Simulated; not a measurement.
What a trial cell of CdIn relaxes into

Computed with an electronic-structure code, DFT PBE, scalar-relativistic, plane waves, PAW. Cutoff 420 eV, Γ-centred k mesh, Gaussian smearing, no spin polarisation in the final step.

CdIn was placed on the rock salt structure type (Fm-3m, No. 225), with Cd in place of Na, In in place of Cl, at a guessed volume.

```
Cd In
1.0
     0.00000    2.91853    2.91853
     2.91853    0.00000    2.91853
     2.91853    2.91853    0.00000
Cd In
1 1
Direct
  0.00000 0.00000 0.00000
  0.50000 0.50000 0.50000
```

Steps on the 6×6×6 mesh (2 atoms). 4 of 4 steps are shown, and the free energy counts from the last. Trial steps that were taken back and renewals of the plane-wave basis can be among the rows.

| step | ΔF (meV/atom) | V (Å³/atom) | P (GPa) |
| --- | --- | --- | --- |
| 1 | 41.8 | 24.86 | 5.19 |
| 2 | 1.8 | 28.51 | -0.57 |
| 3 | 0.7 | 28.10 | -0.21 |
| 4 | 0.0 | 28.10 | -0.23 |

A final relaxation ran on a 16×16×16 mesh. The relaxed crystal, Fm-3m (No. 225):

```
Cd In
1.0
     0.00000    3.04801    3.04801
     3.04801    0.00000    3.04801
     3.04801    3.04801    0.00000
Cd In
1 1
Direct
  0.00000 0.00000 0.00000
  0.50000 0.50000 0.50000
```

```json
{"Volume per atom": "28.32 Å³", "Density": "6.66 g/cm³", "Energy over the elements": "0.11 eV/atom", "Gap on the 16×16×16 mesh": "0 eV (a metal)"}
```

The zero of energy is the elements' standard structures at the same level; no fitted shifts are applied.

The final run used a 16×16×16 mesh on its 2-atom cell and 0.10 eV smearing. The k mesh leaves about 4 meV/atom of noise in metals.

A structure relaxed within its symmetry needn't be a true minimum.

Cost: 3 runs of about 0.6 core-minutes in all, on Arm Neoverse V1 (shared hosts).